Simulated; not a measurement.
Two isomers of C4H8N2: A = `C/N=C\C=N\C`, B = `C=C(C)NC=N`.

Isolated molecules relaxed with PBE0-D4/def2-TZVP; ΔE leaves out vibrations. CBS: MP2 limit from def2 TZ/QZ plus the TZ coupled-cluster correction, frozen cores. Functionals use def2-TZVPP. B3LYP here is the variant with VWN-RPA as its local correlation; programs differ in this. One conformer a species, not always the lowest.

Which is lower in electronic energy at CCSD(T)/CBS, and by how much? (Best estimate.)

The calculation gave: B, by 69.9 kJ/mol.

Give E(B) − E(A) in kJ/mol with ωB97M-V, PBE-D4, B2PLYP, PBE0-D4, MP2/def2-TZVPP, HF/def2-TZVPP, B3LYP. (Estimate.)

Computed: ωB97M-V -76.5, PBE-D4 -74.4, B2PLYP -68.0, PBE0-D4 -78.4, MP2/def2-TZVPP -73.3, HF/def2-TZVPP -62.3, B3LYP -66.6. None reverses the order clearly.

Largest T1 diagnostic: 0.013.

The D4 term adds −5.4 kJ/mol with B3LYP and −2.8 kJ/mol with PBE0; it sums over pairs of atoms, weighted by their polarisabilities, and B3LYP, whose exchange is more repulsive, gets the larger term. From PBE to PBE0 (25 % exact exchange), in def2-TZVPP and without D4, E(B) − E(A) moves by −4.5 kJ/mol.

Wall-clock times of runs on species here (14 atoms): PBE-D4/def2-TZVPP single point (2 runs), 2.7 to 3.4 s each; CCSD(T)/def2-TZVPP single point (2 runs), 14 to 18 min each. They ran on 4 threads of Arm Neoverse V1 or Arm Neoverse V2. The hosts were shared, and the program was a development build.
